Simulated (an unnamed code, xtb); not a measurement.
# Isomers of C3HN− in order of energy

5 gas-phase structures of C3HN−, found in a search over its isomers (lower ones may exist). Each was relaxed with GFN2-xTB:

A. the doublet with the links of `[H]/[C-]=[C]/[N+]#[C-]`
B. the doublet with the links of `[C]#CC=[N-]`
C. the doublet with the links of `[CH]=C=C=[N-]`
D. a doublet given by its coordinates
E. the doublet with the links of `[N-]=C1[C]=C1`

D (Å):

```tsv
atom	x (Å)	y (Å)	z (Å)
C	-1.1230	-1.8281	-1.5746
C	-0.4338	-0.8226	-1.1809
C	0.1662	0.1992	-0.6373
N	1.0084	1.1483	-0.5655
H	0.9550	1.7082	0.3027
```

Close contacts (Å): C1–C2 1.28, C2–C3 1.30, C3–N4 1.27, N4–H5 1.03.

Task: Make a reasoned guess at their ranking by r2SCAN-D4/def2-SVPD single-point energy.

Result: Calculated order at r2SCAN-D4/def2-SVPD: C (0.0), D (22.5), A (28.4), E (29.0), B (30.1) kcal/mol. Less than 1 kcal/mol parts A and E, so the order within that pair means little.

Energies above the lowest of each column, in kcal/mol; the last columns are at PBE-D3(BJ)/def2-SVPD geometries and were run for some of them only (a dash: not run or not comparable):

| structure | GFN2-xTB | HF/STO-3G | r2SCAN-D4/def2-SVPD | PBE-D3(BJ)/def2-SVPD | CCSD(T)/def2-SVPD |
| --- | --- | --- | --- | --- | --- |
| C | 0.0 | 0.0 | 0.0 | 0.0 | 0.0 |
| D | 31.5 | 23.2 | 22.5 | 23.8 | 24.0 |
| A | 29.0 | 38.7 | 28.4 | 27.5 | 26.8 |
| E | 23.3 | 19.2 | 29.0 | – | – |
| B | 28.0 | 8.1 | 30.1 | – | – |

Every level run on C puts it lowest or level with the lowest. Frequencies (PBE-D3(BJ)/def2-SVPD) were run for A, C, D alone. Open shells are spin-unrestricted, some with notable spin contamination. Large T1 diagnostics make some coupled-cluster values less sure.

Over these structures GFN2-xTB departs from r2SCAN-D4/def2-SVPD by 3.5 kcal/mol on average once a common shift is removed. The r2SCAN-D4/def2-SVPD energy: about 2 s on a shared host (unnamed code).

Hardware for the timed runs behind this: 2 threads of Arm Neoverse V1. The machines were shared, and the unnamed code was a development build.
